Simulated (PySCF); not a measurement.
Isomers of C5H8O. The calculation used TDDFT B3LYP/def2-SVPD, vertical, gas phase, core orbitals frozen in the response in PySCF 2.14.0, density-fitted response routines. Geometries: PBE0-D3(BJ)/def2-SVP; one conformer of each isolated species. Triplets are in the Tamm–Dancoff approximation.

A. `C1C[C@@H]2O[C@@H]2C1`
B. `C=C(C)C(C)=O`
C. `CC(=O)C1CC1`

Lowest singlet levels (six at most, fewer where fewer were computed) with oscillator strengths:

1. 3.70 eV (f 0.000); 5.69 eV (f 0.226); 6.62 eV (f 0.010); 6.88 eV (f 0.000); 7.13 eV (f 0.006); 7.14 eV (f 0.002); T1 3.21 eV
2. 4.53 eV (f 0.000); 6.60 eV (f 0.025); 6.90 eV (f 0.148); 6.96 eV (f 0.017); 7.27 eV (f 0.014); 7.38 eV (f 0.022); T1 4.02 eV
3. 7.06 eV (f 0.007); 7.61 eV (f 0.004); 7.64 eV (f 0.057); 7.75 eV (f 0.015); 8.07 eV (f 0.003); 8.25 eV (f 0.001); T1 6.93 eV

Question: Match each spectrum to its molecule.

Answer: 1 = B, 2 = C, 3 = A.
- A: S1 at 7.06 eV, HOMO→LUMO (97%); Löwdin shares by element: HOMO oxygen 60%, carbon 24% or more (atoms not listed hold the other 16%); LUMO carbon 32% or more, hydrogen 9% or more (atoms not listed hold the other 59%); HOMO -7.41 and LUMO 0.50 eV; point group Cs.
- B: S1 at 3.70 eV, HOMO→LUMO (98%); Löwdin shares by element: HOMO oxygen 63%, carbon 29% or more; LUMO carbon 61% or more, oxygen 23% (atoms not listed hold the other 16%); HOMO -7.14 and LUMO -1.87 eV.
- C: S1 at 4.53 eV, HOMO→LUMO (99%); S1 has the pattern of n→π* at C=O; HOMO -7.05 and LUMO -0.72 eV.

Cost: 3 timed runs behind this (TDDFT B3LYP/def2-SVPD; inputs of 14 atoms) needed 31 s to 1.7 min of wall time each, on one thread of Arm Neoverse V1 or Intel Xeon 6975P-C (where recorded). Some hosts were shared, so the times are rough.
